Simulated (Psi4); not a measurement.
# doublet BH4 at 6 levels

Aim: a comparison of 6 runs (UHF/STO-3G, UHF/3-21G, UB3LYP/6-31G*, UHSE06/def2-TZVPP, UTPSSh/def2-TZVPP) of doublet BH4. 

The results are computed with Psi4 1.11.

**1. The molecule**

BH4 has 5 atoms, charge 0, and is taken as a doublet. As SMILES of the parent species, `[H][B-]([H])([H])[H]`. Geometry: relaxed at GFN2-xTB. That shape belongs to the parent species and isn't relaxed for this state.

Bond lengths: B1–H2 1.229 Å, B1–H3 1.229 Å, B1–H4 1.229 Å, B1–H5 1.229 Å. Angles: H2–B1–H3 109.5°, H2–B1–H4 109.5°, H2–B1–H5 109.5°, H3–B1–H4 109.5°, H3–B1–H5 109.5°, H4–B1–H5 109.5°.

**2. Energy and gradient at UHF/STO-3G (run 1)**

Contents of job.inp:

```
memory 1600 mb

molecule {
  0 2
  B      0.000000    -0.000190    -0.000050
  H      0.011880    -0.020580     1.229120
  H      1.154650     0.011840    -0.420810
  H     -0.587600     1.007810    -0.387560
  H     -0.578930    -0.998880    -0.420690
  units angstrom
  symmetry c1
  no_reorient
  no_com
}

set reference uhf
set puream true
set e_convergence 1e-09
set d_convergence 1e-08
set scf_type pk
set maxiter 200

result, w = gradient('scf/STO-3G', return_wfn=True)
oeprop(w, 'DIPOLE', 'MAYER_INDICES', 'QUADRUPOLE', title='SCF')
print_variables()
```

Launch:

```console
$ psi4 -i job.inp -o job.out -n 1
```

job.out:

```text
[...]
  Running in c1 symmetry.
[...]
  Nuclear repulsion =   10.192673175633665
[...]
  Multiplicity = 2
[...]
  Nalpha       = 5
  Nbeta        = 4
[...]
    Number of basis functions: 9
[...]
   @UHF iter   1:   -26.47453430045591   -1.29093e+00   1.33645e-02 DIIS/ADIIS
[...]
   @UHF iter  20:   -26.49312302253114   -1.70530e-13   3.83066e-09 DIIS
[...]
   @S^2 Observed:                7.568756919E-01
[...]
    Orbital Energies [Eh]
    ---------------------
    Alpha Occupied:
       1A     -7.373962     2A     -0.768970     3A     -0.540825
       4A     -0.425842     5A     -0.425749
    Alpha Virtual:
       6A      0.582516     7A      0.681078     8A      0.681525
       9A      0.785258
    Beta Occupied:
       1A     -7.373681     2A     -0.640827     3A     -0.404867
       4A     -0.404707
[...]
  @UHF Final Energy:   -26.49312302253114
   => Energetics <=
    Nuclear Repulsion Energy =             10.1926731756336650
    One-Electron Energy =                 -55.0121628562795664
    Two-Electron Energy =                  18.3263666581147575
    Total Energy =                        -26.4931230225311438
  UHF NO Occupations:
  HONO-2 :    3  A 1.9997923
  HONO-1 :    4  A 1.9969674
[...]
  -Total Gradient:
     Atom            X                  Y                   Z
    ------   -----------------  -----------------  -----------------
       1       -0.084518187373     0.145000750082    -0.055947304246
       2        0.016058940759    -0.027492353958     0.036030234438
       3        0.039667331095    -0.026836271758     0.001737032925
       4        0.024995261363    -0.043090970353     0.016485629881
       5        0.003796654155    -0.047581154012     0.001694407003
[...]
```

Wall time 2 s (1 thread of Intel Xeon 6975P-C (Granite Rapids), shared host); peak memory 0.18 GiB.

**3. Energy and gradient at UHF/3-21G (run 2)**

Contents of job.inp:

```
memory 1.6 GB

molecule mol {
  0 2
  B      0.00000000    -0.00035905    -0.00009449
  H      0.02244995    -0.03889056     2.32270017
  H      2.18197227     0.02237436    -0.79521565
  H     -1.11040307     1.90448489    -0.73238226
  H     -1.09401915    -1.88760963    -0.79498888
  units bohr
  symmetry c1
  no_reorient
  no_com
}

set basis 3-21G
set reference uhf
set puream true
set e_convergence 1e-09
set d_convergence 1e-08
set scf_type pk
set maxiter 200

e_tot, wfn = gradient('hf', return_wfn=True)
```

Launch:

```console
$ psi4 -i job.inp -o job.out -n 1
```

job.out:

```text
[...]
  Running in c1 symmetry.
[...]
  Nuclear repulsion =   10.192673180337890
[...]
  Multiplicity = 2
[...]
  Nalpha       = 5
  Nbeta        = 4
[...]
    Number of basis functions: 17
[...]
   @UHF iter   1:   -26.65876608679291   -5.48855e-01   7.99489e-03 DIIS/ADIIS
[...]
   @UHF iter  20:   -26.68306969521657   -2.07478e-12   6.55100e-09 DIIS
[...]
   @S^2 Observed:                7.579931287E-01
[...]
    Orbital Energies [Eh]
    ---------------------
    Alpha Occupied:
       1A     -7.554567     2A     -0.815376     3A     -0.584665
       4A     -0.473003     5A     -0.472913
    Alpha Virtual:
       6A      0.254986     7A      0.284708     8A      0.284811
       9A      0.392483    10A      0.583106    11A      0.616580
      12A      0.616654    13A      0.915406    14A      1.215419
      15A      1.378019    16A      1.378304    17A      1.413096
    Beta Occupied:
[...]
  @UHF Final Energy:   -26.68306969521657
   => Energetics <=
    Nuclear Repulsion Energy =             10.1926731803378896
    One-Electron Energy =                 -54.6975387698811844
    Two-Electron Energy =                  17.8217958943267263
    Total Energy =                        -26.6830696952165667
  UHF NO Occupations:
  HONO-2 :    3  A 1.9998004
  HONO-1 :    4  A 1.9963927
[...]
  -Total Gradient:
     Atom            X                  Y                   Z
    ------   -----------------  -----------------  -----------------
       1       -0.067281355902     0.115332241517    -0.044543357437
       2        0.013322747104    -0.022825202123     0.010501868673
       3        0.014768812241    -0.022804963183     0.008244974753
       4        0.026600405502    -0.045747749725     0.017551726983
       5        0.012589391055    -0.023954326487     0.008244787027
[...]
```

Run time: 2.1 s. Hardware: 1 thread of Intel Xeon 6975P-C (Granite Rapids), shared host; peak memory 0.18 GiB.

Run 3 isn't shown in full; the table further down has it.

**4. Energy and forces at UB3LYP/6-31G(d) (Cartesian functions) (run 4)**

Contents of bh4.py:

```python
import psi4

psi4.set_memory(1600000000)
psi4.set_num_threads(1)
psi4.core.set_output_file('bh4.out', False)

m = psi4.geometry("""
0 2
B      0.000000    -0.000190    -0.000050
H      0.011880    -0.020580     1.229120
H      1.154650     0.011840    -0.420810
H     -0.587600     1.007810    -0.387560
H     -0.578930    -0.998880    -0.420690
symmetry c1
no_reorient
no_com
""")

psi4.set_options({
    'reference': 'uks',
    'puream': False,
    'e_convergence': 1e-09,
    'd_convergence': 1e-08,
    'scf_type': 'pk',
    'dft_radial_points': 99,
    'dft_spherical_points': 590,
    'maxiter': 200,
})

energy_value = psi4.gradient("b3lyp/6-31G*")
print('gradient / Eh bohr^-1')
print(energy_value.np.round(6))
```

Launch:

```console
$ python bh4.py
```

bh4.out:

```text
[...]
  Running in c1 symmetry.
[...]
  Nuclear repulsion =   10.192673175633665
[...]
  Multiplicity = 2
[...]
  Nalpha       = 5
  Nbeta        = 4
[...]
    Number of basis functions: 23
[...]
   @UKS iter   1:   -27.02944704819858   -3.03248e-01   1.31524e-02 DIIS/ADIIS
[...]
   @UKS iter  18:   -27.10232767355637   -1.98952e-13   1.42306e-09 DIIS
[...]
   @S^2 Observed:                7.545904109E-01
[...]
  @UKS Final Energy:   -27.10232767355637
   => Energetics <=
    Nuclear Repulsion Energy =             10.1926731756336650
    One-Electron Energy =                 -55.0754142653865912
    Two-Electron Energy =                  22.2006605226009839
    DFT Exchange-Correlation Energy =      -4.4202471064044335
    Empirical Dispersion Energy =           0.0000000000000000
    VV10 Nonlocal Energy =                  0.0000000000000000
    Total Energy =                        -27.1023276735563741
[...]
  -Total Gradient:
     Atom            X                  Y                   Z
    ------   -----------------  -----------------  -----------------
       1       -0.000047418975     0.000203589237    -0.000018160960
       2        0.032269299288     0.000130204514    -0.006186709936
       3        0.005456065409    -0.000615232698     0.032384963040
       4       -0.018789434831    -0.023402701302    -0.013523405056
       5       -0.018887943678     0.023684116539    -0.012657543688
[...]
```

The script printed:

```text
gradient / Eh bohr^-1
[[-4.7000e-05  2.0400e-04 -1.8000e-05]
 [ 3.2269e-02  1.3000e-04 -6.1870e-03]
 [ 5.4560e-03 -6.1500e-04  3.2385e-02]
 [-1.8789e-02 -2.3403e-02 -1.3523e-02]
 [-1.8888e-02  2.3684e-02 -1.2658e-02]]
```

Run time: 9.6 s. Hardware: 1 thread of Intel Xeon 6975P-C (Granite Rapids), shared host; peak memory 0.42 GiB.

Run 5 isn't shown in full; the table further down has it.

**5. Energy and gradient at UTPSSh/def2-TZVPP (run 6)**

Contents of bh4.inp:

```
memory 1600 mb

molecule system {
  0 2
  B      0.00000000    -0.00035905    -0.00009449
  H      0.02244995    -0.03889056     2.32270017
  H      2.18197227     0.02237436    -0.79521565
  H     -1.11040307     1.90448489    -0.73238226
  H     -1.09401915    -1.88760963    -0.79498888
  units au
  symmetry c1
}

set {
  basis def2-TZVPP
  reference uks
  puream true
  e_convergence 1e-09
  d_convergence 1e-08
  scf_type pk
  dft_radial_points 99
  dft_spherical_points 590
  maxiter 200
}

e_tot, wfn = gradient("tpssh", return_wfn=True)
oeprop(wfn, "WIBERG_LOWDIN_INDICES", "DIPOLE", "MAYER_INDICES", title="TPSSH")
print_variables()
```

Launch:

```console
$ psi4 -n 1 bh4.inp bh4.out
```

bh4.out:

```text
[...]
  Running in c1 symmetry.
[...]
  Nuclear repulsion =   10.192673180337890
[...]
  Multiplicity = 2
[...]
  Nalpha       = 5
  Nbeta        = 4
[...]
    Number of basis functions: 87
[...]
   @UKS iter   1:   -27.00086444050392   -3.09040e-01   4.68596e-03 ADIIS/DIIS
[...]
   @UKS iter  18:   -27.11940798783606   -1.93978e-12   5.47168e-09 DIIS
[...]
   @S^2 Observed:                7.579152637E-01
[...]
  @UKS Final Energy:   -27.11940798783606
   => Energetics <=
    Nuclear Repulsion Energy =             10.1926731803378896
    One-Electron Energy =                 -55.0697761097224898
    Two-Electron Energy =                  22.7068159483612533
    DFT Exchange-Correlation Energy =      -4.9491210068127094
    Empirical Dispersion Energy =           0.0000000000000000
    VV10 Nonlocal Energy =                  0.0000000000000000
    Total Energy =                        -27.1194079878360554
[...]
  -Total Gradient:
     Atom            X                  Y                   Z
    ------   -----------------  -----------------  -----------------
       1       -0.000069039916     0.000363585992     0.000018753124
       2        0.031986792037     0.000081437850    -0.005388839822
       3        0.006121940824    -0.000637502769     0.031823248344
       4       -0.018967275729    -0.022616395734    -0.013640938964
       5       -0.019072172944     0.022808883493    -0.012812192757
[...]
```

It took 67 s on 1 thread of Intel Xeon 6975P-C (Granite Rapids), shared host; peak memory 0.91 GiB.

**6. All runs side by side**

```csv
run,level,task,Cartesian functions,energy (Eh),dipole moment (D),HOMO energy (eV),LUMO energy (eV),wall time
1,UHF/STO-3G,gradient,no,-26.493123,1.80,-11.01,-0.74,2 s
2,UHF/3-21G,gradient,no,-26.683070,1.71,-12.35,-2.46,2.1 s
3,UB3LYP/6-31G* (spherical functions),energy,no,-27.101624,0.01,-8.92,-7.00,12 s
4,UB3LYP/6-31G* (Cartesian functions),gradient,yes,-27.102328,0.01,-8.92,-6.99,9.6 s
5,UHSE06/def2-TZVPP,energy,no,-27.060865,0.01,-8.86,-7.19,51 s
6,UTPSSh/def2-TZVPP,gradient,no,-27.119408,0.01,-8.66,-7.35,67 s
```

**7. Outcome**

| quantity | value |
| --- | --- |
| run 6: total energy | -27.11941 Eh |
| run 6: dipole moment | 0.01 D |
| run 6: HOMO energy (highest over α and β) | -8.66 eV |
| run 6: LUMO energy (lowest over α and β) | -7.35 eV |
| run 6: ⟨S²⟩ | 0.758 |
| run 6: largest force on an atom | 1.672 eV/Å |

In words: The dipole moment runs from 0.01 D (UB3LYP/6-31G*) to 1.80 D (UHF/STO-3G). The two ends differ in method and basis. A spread this wide suggests that the runs stand on different electronic states. Totals of different functionals can't be ranked against each other. In run 1 the basis is minimal, so dipoles, gaps and forces are rough. All runs together took 2.4 min, the longest 67 s.
